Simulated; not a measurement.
## What each rung costs, and what it gives

Saddle point of C$_{2}$H$_{3}$Cl$_{2}$F, closed shell (C₂H₃Cl₂F (FC(Cl)CCl) → C₂H₂Cl₂ (ClC=CCl) + HF; bonds formed: F1–H8; bonds broken: F1–C2, C5–H8), PBE0-D4/def2-TZVP structure:

| atom | x (Å) | y (Å) | z (Å) |
| --- | --- | --- | --- |
| F1 | 1.0589 | -1.2468 | -0.7522 |
| C2 | 0.3387 | 0.5112 | -0.3689 |
| Cl3 | -0.3193 | 1.0210 | -1.8237 |
| H4 | 1.3458 | 0.8561 | -0.1766 |
| C5 | -0.4215 | -0.0507 | 0.6802 |
| Cl6 | -2.1467 | -0.1634 | 0.5548 |
| H7 | -0.0689 | 0.1595 | 1.6842 |
| H8 | 0.2131 | -1.0870 | 0.2021 |

Barriers are electronic and count from the start structure reached by relaxing down the imaginary mode.

Computed with an electronic-structure code (basis: as named in each row); correlated methods freeze the cores. B3LYP uses VWN-RPA correlation. Extrapolation: Hartree–Fock as exp(−7.88 √X), correlation as X^−2.97.

Times are rough, for one single point on 4 threads of a shared host (AMD EPYC 9R45).

The estimate by CCSD(T) at an estimated basis limit (MP2 extrapolated from triple and quadruple zeta, plus CCSD(T) − MP2 in triple zeta) is 284.7 kJ/mol.

| method | basis | time (s) | barrier (kJ/mol) | method less estimate |
| --- | --- | --- | --- | --- |
| HF | STO-3G | under 1 | 640.5 | 355.8 |
| PBE-D4 | STO-3G | under 1 | 367.5 | 82.9 |
| SPW92 | def2-SVP | under 1 | 244.0 | -40.6 |
| PBE-D4 | def2-SVP | under 1 | 248.0 | -36.6 |
| B3LYP-D4 | 6-31G | under 1 | 271.6 | -13.0 |
| PBE0-D4 | def2-SVP | under 1 | 285.7 | 1.1 |
| SPW92 | def2-TZVPP | under 1 | 227.6 | -57.1 |
| PBE-D4 | def2-TZVPP | under 1 | 232.9 | -51.7 |
| BLYP-D4 | def2-TZVPP | under 1 | 232.4 | -52.2 |
| BHLYP-D4 | def2-TZVPP | under 1 | 304.1 | 19.4 |
| B3LYP-D4 | def2-TZVPP | 1 | 263.6 | -21.1 |
| CAM-B3LYP-D4 | def2-TZVPP | 1 | 277.5 | -7.2 |
| r2SCAN-D4 | def2-TZVPP | 1 | 256.6 | -28.1 |
| PBE0-D4 | def2-TZVPP | 1 | 271.6 | -13.1 |
| wB97M-V | def2-SVP | 1 | 292.3 | 7.6 |
| CCSD(T) | def2-SVP | 1 | 308.6 | 23.9 |
| r2SCAN0-D4 | def2-TZVPP | 2 | 284.3 | -0.4 |
| RPA on PBE | def2-TZVPP | 2 | 280.6 | -4.1 |
| B2PLYP | def2-TZVPP | 2 | 271.4 | -13.2 |
| PBE-QIDH | def2-TZVPP | 2 | 291.9 | 7.2 |
| wB97X-V | def2-TZVPP | 2 | 286.9 | 2.3 |
| wB97M-V | def2-TZVPP | 2 | 277.7 | -7.0 |
| B97M-V | def2-TZVPP | 2 | 270.9 | -13.7 |
| MP2 | def2-QZVPP | 6 | 281.6 | -3.1 |
| CCSD(T) | def2-TZVPP | 28 | 288.9 | 4.3 |

All methods are single points on the PBE0-D4 structures.

No T1 diagnostic of these runs exceeds 0.019.
